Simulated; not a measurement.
**SiH3 (silyl radical): UCCSDT/3-21G**

Aim: the vertical ionisation energy of SiH3 (silyl radical) at UCCSDT/3-21G, from 2 runs. 

The calculation is run with an electronic-structure code.

53 further runs of the same task are left out: 53 set aside as unsound or not needed.

**1. Starting point**

SiH3 has 4 atoms, charge 0, and is taken as a doublet. As SMILES, `[SiH3]`. The coordinates come from a PBE0-D4/def2-TZVP relaxation.

Bond lengths: Si1–H2 1.486 Å, Si1–H3 1.486 Å, Si1–H4 1.486 Å. Angles: H2–Si1–H3 111.2°, H2–Si1–H4 111.2°, H3–Si1–H4 111.2°.

**2. A single-point energy at UCCSDT/3-21G**

Input file run.yaml:

```yaml
crystal:
  periodic: [false, false, false]
  atoms:
    - {symbol: Si, position_ang: [0.293780, -0.026900, -0.164030]}
    - {symbol: H, position_ang: [0.559150, 0.665300, 1.123900]}
    - {symbol: H, position_ang: [-0.224040, -1.401650, 0.060130]}
    - {symbol: H, position_ang: [-0.628890, 0.763250, -1.019990]}
basis:
  gaussian:
    orbitals: 3-21G.json
magnetization:
  spin_polarized: true
  initial_magnetization: 1
correlation:
  method: ccsdt
  frozen_orbitals: {H: 0, Si: 5}
accuracy: high
scf:
  omitted_lower_state_checks: [cluster_reference, increment]
```

The basis set 3-21G is read from a file made from the Basis Set Exchange's data (not shown).

Started as:

```console
dft run run.yaml --threads 1 --pin off --max-ram 3480MiB --events-out events.jsonl --progress --plain --runs-dir runs
```

Standard output, cut to the lines that bear on the results:

```text
Warning: RAYON_NUM_THREADS=1 ignored (pool sized by the plan → 1); use --threads N
Functional definition: HF
  name "HF"
[...]
377 factors; integrals over basis functions are off by at most 3.0e-9 eV
[...]
mean field -7866.28172581 eV, -289.0805214661 hartree, gradient 6.9e-9 eV, S^2 0.755059; 0 other end points of the search recorded, 0 dependent functions left out
5 core orbitals not correlated: weight in the atoms' cores, before any rotation towards them, 1.000 or more for the frozen orbitals, at most 0.000 for the correlated occupied ones
reference -7866.28172581 eV, -289.0805214661 hartree; 4, 3 occupied and 10, 11 virtual orbitals, 377 factors
second order -1.36177903 eV of doubles, -0.00000000 eV of singles
cycle   1  -1.71431258 eV  change   -3.5e-1 eV  update   5.0e-2
[...]
cycle  20  -1.92390837 eV  change  -2.3e-10 eV  update  1.7e-10
Total energy: -7868.20563418 eV, -289.1512237947 hartree
Checks for a lower state left out: cluster_reference, increment
```

Run time: 1.1 s. Hardware: 1 thread of Arm Neoverse V1, shared host.

**3. The singlet cation, same level**

Input file run.yaml:

```yaml
basis:
  gaussian: {orbitals: 3-21G.json}
crystal:
  periodic: [false, false, false]
  atoms:
    - symbol: Si
      position_ang: [0.293780, -0.026900, -0.164030]
    - symbol: H
      position_ang: [0.559150, 0.665300, 1.123900]
    - symbol: H
      position_ang: [-0.224040, -1.401650, 0.060130]
    - symbol: H
      position_ang: [-0.628890, 0.763250, -1.019990]
total_charge: 1
scf: {omitted_lower_state_checks: [cluster_reference, increment]}
accuracy: high
correlation: {method: ccsdt, frozen_orbitals: {H: 0, Si: 5}}
```

The basis set 3-21G is read from a file made from the Basis Set Exchange's data (not shown).

Started as:

```console
dft run run.yaml --threads 1 --pin off --max-ram 3480MiB --events-out events.jsonl --progress --plain --runs-dir runs
```

Standard output, cut to the lines that bear on the results:

```text
Warning: RAYON_NUM_THREADS=1 ignored (pool sized by the plan → 1); use --threads N
Functional definition: HF
  name "HF"
[...]
377 factors; integrals over basis functions are off by at most 3.0e-9 eV
[...]
mean field -7857.77777299 eV, -288.7680069644 hartree, gradient 8.0e-9 eV, S^2 0.000000; 0 other end points of the search recorded, 0 dependent functions left out
5 core orbitals not correlated: weight in the atoms' cores, before any rotation towards them, 1.000 or more for the frozen orbitals, at most 0.000 for the correlated occupied ones
reference -7857.77777299 eV, -288.7680069644 hartree; 3, 3 occupied and 11, 11 virtual orbitals, 377 factors
second order -1.37405292 eV of doubles, -0.00000000 eV of singles
cycle   1  -1.74234222 eV  change   -3.7e-1 eV  update   5.3e-2
[...]
cycle  19  -1.96691347 eV  change   1.6e-11 eV  update  5.1e-10
Total energy: -7859.74468646 eV, -288.8402897012 hartree
Checks for a lower state left out: cluster_reference, increment
```

Run time: 0.32 s. Hardware: 1 thread of Arm Neoverse V1, shared host.

**4. Outcome**

Level: UCCSDT/3-21G, 5 core orbitals frozen.

```
                                                   quantity          value
                                 doublet SiH3: total energy  -289.15122 Eh
  doublet SiH3: correlation energy (5 core orbitals frozen)      -70.7 mEh
            doublet SiH3: ⟨S²⟩ of the reference determinant          0.755
                                doublet SiH3: T1 diagnostic          0.008
                               singlet cation: total energy  -288.84029 Eh
singlet cation: correlation energy (5 core orbitals frozen)      -72.3 mEh
                              singlet cation: T1 diagnostic          0.009
         vertical ionisation energy (to the singlet cation)       8.461 eV
```

**Reading.** Removing an electron at fixed nuclei costs 8.46 eV (195 kcal/mol). 
